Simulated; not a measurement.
Cartesian coordinates (Å):
SMILES: C=C1CC1
```xyz
10

C      1.6250    -0.1134     0.3691
C      0.3500    -0.0244     0.0795
C     -0.7972     0.8212    -0.2294
C     -0.9191    -0.7014    -0.1605
H      2.0980    -1.0731     0.5349
H      2.2455     0.7700     0.4517
H     -1.2470     1.3988     0.5685
H     -0.8519     1.2869    -1.2055
H     -1.0541    -1.2382    -1.0912
H     -1.4492    -1.1263     0.6828
```
Charge 0, spin multiplicity 1.

Method: frozen-core CCSD(T)/cc-pVQZ // CAM-B3LYP-D3(BJ)/def2-TZVP.

The HF energy is -154.95265 Ha and the MP2 correlation energy comes out as -0.69732 Ha.

### Question
Estimate the CCSD correlation energy, the (T) correction, the total energy and the T1 diagnostic.

### Answer

| Quantity | Result |
|---|---|
| CCSD correlation energy | -0.72236 Ha |
| (T) correction | -0.03379 Ha |
| CCSD(T) total energy | -155.70880 Ha |
| T1 diagnostic | 0.010 |
